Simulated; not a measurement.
**Al2HCl+ (doublet): trial inputs and their diagnosis**

2 inputs are run for Al2HCl+ (doublet) as typed; the log has to tell whether the result can be used and what must change.

Computed with an electronic-structure code, Gaussian basis. Level: the settings change from run to run.

14 further runs of the same task are left out: 3 that didn't finish, 11 set aside as unsound or not needed.

## Step 1: The geometry

The geometry is a PBE0/def2-TZVP stationary point (not a proven minimum) of the parent state, kept for this charge and spin.

4 atoms, charge 1, spin multiplicity 2.

Atoms are counted from 1 here; the program's logs count them from 0.

Bond lengths: Al1–Al2 2.540 Å, Al2–Cl3 2.112 Å, Al2–H4 1.583 Å. Angles: Al1–Al2–Cl3 115.3°, Al1–Al2–H4 123.6°, Cl3–Al2–H4 121.1°.

As a file:

| atom | x (Å) | y (Å) | z (Å) |
| --- | --- | --- | --- |
| Al1 | 0.0000 | -0.3948 | 2.2333 |
| Al2 | 0.0000 | 0.8333 | 0.0097 |
| Cl3 | 0.0000 | -0.4023 | -1.7036 |
| H4 | 0.0000 | 2.4107 | -0.1201 |

## Step 2: Try 1

The input, in.yaml:

```yaml
crystal:
  periodic: [false, false, false]
  atoms:
    - {symbol: Al, position_ang: [0.000000, -0.394814, 2.233308]}
    - {symbol: Al, position_ang: [0.000000, 0.833312, 0.009660]}
    - {symbol: Cl, position_ang: [0.000000, -0.402256, -1.703598]}
    - {symbol: H, position_ang: [0.000000, 2.410685, -0.120119]}
basis:
  gaussian: {orbitals: def2-SVP}
total_charge: 1
magnetization: {spin_polarized: true, initial_magnetization: 2}
correlation: {method: ccsd_t, electrons: outside_noble_gas}
scf: {omitted_lower_state_checks: [cluster_reference]}
```

Launch:

```
> dft run in.yaml --threads 1 --pin off --events-out ev --progress --plain --max-ram 2393MiB
```

What it wrote:

```text
Error: a molecule whose nuclei and cores have a total charge of 44 cannot have a net charge of 1 together with 2 unpaired electrons
```

It took 0.03 s on 1 thread of Arm Neoverse N1, shared host.

**Diagnosis.** The run was refused. The number of unpaired electrons doesn't fit the electron count. Fix: make charge and initial_magnetization agree.

## Step 3: Try 2

The input, in.yaml:

```yaml
crystal:
  periodic: [false, false, false]
  atoms:
    - {symbol: Al, position_ang: [0.000000, -0.394814, 2.233308]}
    - {symbol: Al, position_ang: [0.000000, 0.833312, 0.009660]}
    - {symbol: Cl, position_ang: [0.000000, -0.402256, -1.703598]}
    - {symbol: H, position_ang: [0.000000, 2.410685, -0.120119]}
basis:
  gaussian: {orbitals: STO-3G}
total_charge: 1
correlation: {method: sc_nevpt2, electrons: all, active_space: {window: {electrons: 3, orbitals: 3}}}
accuracy: high
scf: {omitted_lower_state_checks: [cluster_reference]}
magnetization: {spin_polarized: true, initial_magnetization: 1}
```

The command is unchanged.

What it wrote:

```text
Error: invalid value for `correlation.active_space`: it starts from restricted Hartree–Fock orbitals; set hamiltonian.xc: hf without magnetization.spin_polarized
```

Run time: 0.03 s. Hardware: 1 thread of Arm Neoverse N1, shared host.

**Diagnosis.** The run was refused. An active space is asked on unrestricted orbitals. To mend it, drop spin_polarized: true.

## Step 4: Summary

| try | level | ended | cause | time |
| --- | --- | --- | --- | --- |
| 1 | CCSD(T) on UHF/def2-SVP | refused | the number of unpaired electrons doesn't fit the electron count | 0.03 s |
| 2 | NEVPT2(3,3)/STO-3G | refused | an active space is asked on unrestricted orbitals | 0.03 s |

2 refused.
